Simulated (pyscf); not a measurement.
Optimised with ωB97X-D3(BJ)/def2-SVP in PySCF.

Task: For the elementary gas-phase step HO–SiH₃ (SMILES O[SiH3]) + F–C•(F)–O–SiH₃ (SMILES F[C](F)O[SiH3]) → F–C(F)(O–SiH₃)–O–SiH₃ (SMILES FC(F)(O[SiH3])O[SiH3]) + H• (SMILES [H]) (doublet surface; H–O broken, C–O formed), what barrier and reaction energy does ωB97M-D3(BJ)/def2-TZVP give, measured from the separated reactants?

Result: ΔE‡ = 1.98 eV, ΔE = +0.35 eV. Zero-point energy shifts the barrier by -0.13 eV. It is a substitution at O, with an imaginary mode of 1734i cm⁻¹. On the reactant side the descent ends in a complex, 0.19 eV under the separated species and 2.25 eV under the saddle at ωB97X-D3(BJ)/def2-TZVP. The same reactants have a lower exit, to O=C(F)–F + SiH₃• + HO–SiH₃ (no saddle counted: cutting one bond, which may have a small barrier of its own, costs +0.97 eV at ωB97M-D3(BJ), against +1.98 eV here). F–C(F)(O–SiH₃)–O–SiH₃ lies 1.53 eV over its isomer F–CH(F)–O–SiH₂–O–SiH₃ (electronic energy, ωB97M-D3(BJ)). This is the saddle that the search found; another between the same sides may lie lower. The angle at the attacked O is 152°.
